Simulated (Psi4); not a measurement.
# [NO2]+ (SMILES O=[N+]=O) at r2SCAN/aug-pcseg-0 (sweep point 1)

What is the vertical electron affinity of [NO2]+ at r2SCAN/aug-pcseg-0 (sweep point 1)? 

The calculation is run with Psi4 1.11.

**1. The structure to begin with**

[NO2]+: 3 atoms, total charge +1, spin state singlet. As SMILES, `O=[N+]=O`. The shape is that of a PBE0-D4/def2-TZVP optimisation.

Bond lengths: O1–N2 1.110 Å, N2–O3 1.110 Å. Angles: O1–N2–O3 180.0°.

**2. The energy at r2SCAN/aug-pcseg-0 (sweep point 1)**

no2.dat reads:

```
memory 1600 MB

molecule m {
  1 1
  O     -0.572980     0.927020    -0.209580
  N     -0.000010    -0.000010     0.000000
  O      0.572990    -0.927010     0.209580
  symmetry c1
}

set basis aug-pcseg-0
set reference rks
set puream true
set scf_type pk
set dft_radial_points 99
set dft_spherical_points 590

result, w = energy('r2scan', return_wfn=True)
print_variables()
```

Started as:

```bash
$ psi4 -n 1 no2.dat no2.out
```

no2.out:

```text
[...]
  Running in c1 symmetry.
[...]
  Nuclear repulsion =   68.664162171166481
[...]
  Multiplicity = 1
[...]
  Nalpha       = 11
  Nbeta        = 11
[...]
    Number of basis functions: 39
[...]
   @RKS iter   1:  -203.87685374993319    7.84330e-01   1.20964e-02 ADIIS/DIIS
[...]
   @RKS iter   8:  -203.96132065024770   -5.93474e-10   8.54856e-09 DIIS
[...]
    Orbital Energies [Eh]
    ---------------------
    Doubly Occupied:
       1A    -19.530213     2A    -19.529976     3A    -14.864038
       4A     -1.750189     5A     -1.654735     6A     -0.990854
       7A     -0.990854     8A     -0.976102     9A     -0.913073
      10A     -0.754553    11A     -0.754553
[...]
  @RKS Final Energy:  -203.96132065024770
   => Energetics <=
    Nuclear Repulsion Energy =             68.6641621711664811
    One-Electron Energy =                -404.7187907487044640
    Two-Electron Energy =                 155.4477116544463797
    DFT Exchange-Correlation Energy =     -23.3544037271560967
    Empirical Dispersion Energy =           0.0000000000000000
    VV10 Nonlocal Energy =                  0.0000000000000000
    Total Energy =                       -203.9613206502476999
[...]
 Multipole Moments:
 ------------------------------------------------------------------------------------
     Multipole            Electronic (a.u.)      Nuclear  (a.u.)        Total (a.u.)
 ------------------------------------------------------------------------------------
 L = 1.  Multiply by 2.5417464519 to convert [e a0] to [Debye]
 Dipole X            :         -0.0000113            0.0000001           -0.0000112
 Dipole Y            :          0.0000005           -0.0000000            0.0000005
 Dipole Z            :         -0.0000141            0.0000000           -0.0000140
 Magnitude           :                                                    0.0000180
[...]
```

It took 8.1 s on 1 thread of Intel Xeon at 2.70GHz, shared host; peak memory 0.66 GiB.

**3. Doublet neutral NO2**

input.inp reads:

```
memory 1600 MB

molecule {
  0 2
  O     -0.572980     0.927020    -0.209580
  N     -0.000010    -0.000010     0.000000
  O      0.572990    -0.927010     0.209580
  symmetry c1
}

set basis aug-pcseg-0
set reference uks
set puream true
set scf_type pk
set dft_radial_points 99
set dft_spherical_points 590
set maxiter 100

energy("r2scan")
print_variables()
```

Started as:

```bash
$ psi4 input.inp input.out -n 1
```

input.out:

```text
[...]
  Running in c1 symmetry.
[...]
  Nuclear repulsion =   68.664162171166481
[...]
  Multiplicity = 2
[...]
  Nalpha       = 12
  Nbeta        = 11
[...]
    Number of basis functions: 39
[...]
   @UKS iter   1:  -204.16701070440280    4.94173e-01   1.30366e-02 DIIS/ADIIS
[...]
   @UKS iter   8:  -204.25516942401157   -1.44384e-07   9.93553e-07 DIIS
[...]
   @S^2 Observed:                7.527191344E-01
[...]
    Orbital Energies [Eh]
    ---------------------
    Alpha Occupied:
       1A    -19.106769     2A    -19.106526     3A    -14.399439
       4A     -1.346453     5A     -1.245815     6A     -0.621391
       7A     -0.611354     8A     -0.608904     9A     -0.545369
      10A     -0.392055    11A     -0.385380    12A     -0.118375
    Alpha Virtual:
      13A     -0.092076    14A     -0.006859    15A      0.120831
      16A      0.123001    17A      0.132530    18A      0.139550
      19A      0.214841    20A      0.246594    21A      0.247167
      22A      0.272561    23A      0.334930    24A      0.340051
      25A      0.340463    26A      0.443723    27A      0.795162
[...]
  @UKS Final Energy:  -204.25516942401157
   => Energetics <=
    Nuclear Repulsion Energy =             68.6641621711664811
    One-Electron Energy =                -413.7676608922408263
    Two-Electron Energy =                 164.7064660765749977
    DFT Exchange-Correlation Energy =     -23.8581367795122148
    Empirical Dispersion Energy =           0.0000000000000000
    VV10 Nonlocal Energy =                  0.0000000000000000
    Total Energy =                       -204.2551694240115694
[...]
 Multipole Moments:
 ------------------------------------------------------------------------------------
     Multipole            Electronic (a.u.)      Nuclear  (a.u.)        Total (a.u.)
 ------------------------------------------------------------------------------------
 L = 1.  Multiply by 2.5417464519 to convert [e a0] to [Debye]
 Dipole X            :          0.0000116            0.0000001            0.0000117
 Dipole Y            :         -0.0000003           -0.0000000           -0.0000003
 Dipole Z            :         -0.0000158            0.0000000           -0.0000158
 Magnitude           :                                                    0.0000196
[...]
```

Wall time 9.6 s (1 thread of Intel Xeon at 2.70GHz, shared host); peak memory 0.66 GiB.

**4. Results**

At r2SCAN/aug-pcseg-0 (sweep point 1):

| quantity | value |
| --- | --- |
| singlet [NO2]+: total energy | -203.96132 Eh |
| singlet [NO2]+: HOMO energy | -20.53 eV |
| singlet [NO2]+: LUMO energy | -12.80 eV |
| singlet [NO2]+: HOMO–LUMO gap | 7.73 eV |
| doublet neutral NO2: total energy | -204.25517 Eh |
| doublet neutral NO2: dipole moment | 0.00 D |
| doublet neutral NO2: HOMO energy (highest over α and β) | -3.22 eV |
| doublet neutral NO2: LUMO energy (lowest over α and β) | -2.51 eV |
| doublet neutral NO2: ⟨S²⟩ | 0.753 |
| vertical electron affinity (to the doublet neutral) | 7.996 eV |

At fixed nuclei the extra electron is bound by 8.00 eV (771 kJ/mol).
